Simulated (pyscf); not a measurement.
Optimised with ωB97X-D3(BJ)/def2-SVP in PySCF.

**Question.** For the elementary gas-phase step H₃C–CH₂–Al(Cl)–Cl → Cl–AlH–Cl + ethylene (H₂C=CH₂) (singlet surface; Al–C, C–H broken, Al–H formed), what barrier and reaction energy does ωB97M-D3(BJ)/def2-TZVP give, measured from the reactant's lowest minimum found?

**Answer.** ΔE‡ = 168.8 kJ/mol, ΔE = +144.6 kJ/mol. Zero-point energy shifts the barrier by -10.9 kJ/mol. It is an elimination, with an imaginary mode of 728i cm⁻¹. On the reactant side the descent stops with the ethyl group still eclipsed about its C–C bond, which is the top of a methyl rotation and not a stable conformer, 14.4 kJ/mol over the lowest minimum found and 153.7 kJ/mol under the saddle at ωB97X-D3(BJ). On the product side the descent ends in a bound adduct, 63.0 kJ/mol under the separated species and 73.3 kJ/mol under the saddle at ωB97X-D3(BJ)/def2-TZVP. At the saddle there is also a short contact between Al and the carbon that gives up the hydrogen, which neither side keeps. This is the saddle that the search found; another between the same sides may lie lower.
